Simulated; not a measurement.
Molecule: sum formula H2BO, net charge 0, doublet state. It need not be the lowest isomer of its formula. SMILES: [BH]O
Coordinates optimised at B3LYP-D3(BJ)/def2-TZVP:
```xyz
4

B     -0.7319     0.1970     0.2269
O      0.4516    -0.3244    -0.0878
H     -1.0577     1.3406     0.0563
H      1.1043     0.2699    -0.4882
```
Charge 0, spin multiplicity 2.


Property: enthalpy of formation at 298 K (from the atomisation energy, B3LYP-D3(BJ)/def2-TZVP harmonic zero-point and thermal terms from the program, and the atoms' enthalpies of formation in the G2/97 table, which holds older values for B and Si; no spin-orbit terms, and no core term in the frozen-core levels), in kcal/mol. Cores are frozen in the correlated levels unless marked. UHF or UKS for open shells. No spin-orbit coupling. No relativistic terms. The coupled-cluster limit lacks core correlation, which all-electron functionals hold. Basis-set limits of correlation are two-point, X^-3; Hartree-Fock from the larger set.

| level | program | enthalpy of formation at 298 K (kcal/mol) |
|---|---|---|
| B3LYP-D4/def2-TZVPD | unnamed code + dftd4 | -13.8 |
| PBE0/STO-3G | unnamed code | -57.2 |

**Question.** Estimate the value at CCSD(T)/CBS(aug-cc-pVTZ,aug-cc-pVQZ) as computed with an electronic-structure code.

**Answer.** -10.7 kcal/mol, so PBE0/STO-3G differs from it by -46.5 kcal/mol.
